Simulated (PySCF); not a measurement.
All of these have the formula C6H10. Computed with TDDFT PBE0/def2-SVPD, vertical, gas phase, core orbitals frozen in the response in PySCF. Geometries: GFN2-xTB; one conformer of each isolated species. Triplets are in the Tamm–Dancoff approximation.

A. `C=C=CCCC`
B. `C1C(=C1C)CC`
C. `C=CC(=C)CC`
D. `CC1=C[C@@H](C)C1`

Lowest singlet levels (six at most, fewer where fewer were computed) with oscillator strengths:

1. 6.01 eV (f 0.001); 6.54 eV (f 0.206); 6.75 eV (f 0.004); 6.76 eV (f 0.001); 6.88 eV (f 0.013); 7.34 eV (f 0.042); T1 4.25 eV
2. 5.76 eV (f 0.000); 6.35 eV (f 0.000); 6.97 eV (f 0.007); 7.11 eV (f 0.006); 7.34 eV (f 0.185); 7.48 eV (f 0.012); T1 4.60 eV
3. 6.52 eV (f 0.014); 6.84 eV (f 0.184); 7.13 eV (f 0.061); 7.41 eV (f 0.004); 7.50 eV (f 0.024); 7.79 eV (f 0.034); T1 4.33 eV
4. 5.72 eV (f 0.515); 6.48 eV (f 0.003); 6.84 eV (f 0.003); 6.89 eV (f 0.004); 7.08 eV (f 0.022); 7.17 eV (f 0.029); T1 3.18 eV

Problem. Which spectrum belongs to which structure?

Solution. 1 = B, 2 = A, 3 = D, 4 = C.
- A: S1 at 5.76 eV, HOMO→LUMO (86%); Löwdin shares by element: HOMO carbon 82% or more (atoms not listed hold the other 18%); LUMO carbon 60% or more, hydrogen 8% or more (atoms not listed hold the other 31%); HOMO -7.20 and LUMO 0.33 eV.
- B: S1 at 6.01 eV, HOMO→LUMO (97%); Löwdin shares by element: HOMO carbon 70% or more, hydrogen 6% or more (atoms not listed hold the other 23%); LUMO carbon 47% or more (atoms not listed hold the other 53%); HOMO -6.45 and LUMO 0.68 eV; point group Cs.
- C: S1 at 5.72 eV, HOMO→LUMO (96%); Löwdin shares by element: HOMO carbon 85% or more (atoms not listed hold the other 15%); LUMO carbon 80% or more (atoms not listed hold the other 20%); HOMO -6.71 and LUMO -0.81 eV.
- D: S1 at 6.52 eV, HOMO→LUMO+1 (76%), HOMO→LUMO (23%); Löwdin shares by element: HOMO carbon 77% or more (atoms not listed hold the other 23%); LUMO carbon 58% or more, hydrogen 7% or more (atoms not listed hold the other 35%); HOMO -6.81 and LUMO 0.61 eV.
A and C have S1 within 0.05 eV of each other; their strongest listed levels stand at 7.34 eV (f 0.185) and 5.72 eV (f 0.515).

Cost: 4 timed runs behind this (TDDFT PBE0/def2-SVPD; inputs of 16 atoms) needed 24 to 79 s of wall time each, on one thread of various Arm Neoverse and Intel Xeon processors (where recorded). Some hosts were shared with other jobs.
